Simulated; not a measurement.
Program: an electronic-structure code.

Input:

```yaml
crystal:
  periodic: [false, false, false]
  atoms:
    - { symbol: F, position_ang: [-1.1545, -0.7995, 0.6384] }
    - { symbol: B, position_ang: [-0.6901, -0.3367, -0.8714] }
    - { symbol: Si, position_ang: [0.6502, 0.3466, 0.5334] }
    - { symbol: H, position_ang: [-0.3146, -1.2591, -1.4733] }
    - { symbol: H, position_ang: [-1.4175, 0.4782, -1.2724] }
    - { symbol: H, position_ang: [-0.0457, 1.2963, 1.3915] }
    - { symbol: H, position_ang: [1.7362, 1.0605, -0.1839] }
    - { symbol: H, position_ang: [1.2359, -0.7863, 1.2377] }
magnetization:
  spin_polarized: true
  initial_magnetization: 1
basis:
  gaussian: { orbitals: cc-pVDZ }
hamiltonian:
  xc: b3lyp
md:
  timestep: 0.5
  n_steps: 25
  ensemble: nve
  temperature: 300.0
  initial_velocities: maxwell_boltzmann
  seed: 848606
  friction: 0.01
```

Run as:

```bash
$ dft run input.yaml --threads 2 --pin off --max-ram 3072MiB --backend cpu --events-out ev --progress --plain --runs-dir out
```

Problem. What does the program answer?

Solution. The program refused the input.

```
Error: invalid value for `md.friction`: only applies to ensemble: nvt_langevin or npt_langevin — drop it or switch ensemble
```

The B3LYP/cc-pVDZ dynamics run behind this (8 atoms in its input) lasted 0.04 s of wall time on 2 threads of Arm Neoverse N1. The host was shared, and the program was a development build.
